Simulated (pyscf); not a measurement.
`[NH2][B]([Cl])[Cl]` + `[NH3]` → `[NH3]` + `[NH2][B]([Cl])[Cl]` (four-centre exchange; singlet surface; B–N, H–N broken, H–N, B–N formed). PySCF, gas phase, ωB97X-D3(BJ)/def2-SVP geometries. Energies in kJ/mol from the separated reactants.

| level | barrier | reaction energy |
|---|---|---|
| ωB97X-D3(BJ)/def2-TZVP | (withheld) | 0.0 |
| r²SCAN/def2-TZVP | (withheld) | 0.0 |
| B3LYP-D3(BJ)/def2-TZVP | 56.5 | 0.0 |
| PBE0-D3(BJ)/def2-TZVP | 35.4 | 0.0 |
| M06-2X/def2-TZVP | 42.2 | 0.0 |
| ωB97M-D3(BJ)/def2-TZVP | 49.5 | 0.0 |

Q: Complete the blanks.

A: 
- ωB97X-D3(BJ)/def2-TZVP, barrier: 47.1
- r²SCAN/def2-TZVP, barrier: 44.0

The functionals in the table span 21.1 kJ/mol in this barrier, from PBE0-D3(BJ) to B3LYP-D3(BJ). On the reactant side the descent ends in an adduct with a B–N contact, 43.1 kJ/mol under the separated species and 90.2 kJ/mol under the saddle at ωB97X-D3(BJ)/def2-TZVP. On the product side the descent ends in an adduct with a B–N contact, 43.1 kJ/mol under the separated species and 90.2 kJ/mol under the saddle at ωB97X-D3(BJ)/def2-TZVP. What is counted as formed (B–N) is already present as a longer contact in the reactant adduct; forming that adduct is a step of its own. What is counted as broken (B–N) persists as a longer contact in the product adduct; parting that adduct is a step of its own. One saddle was located; it need not be the lowest between these sides.
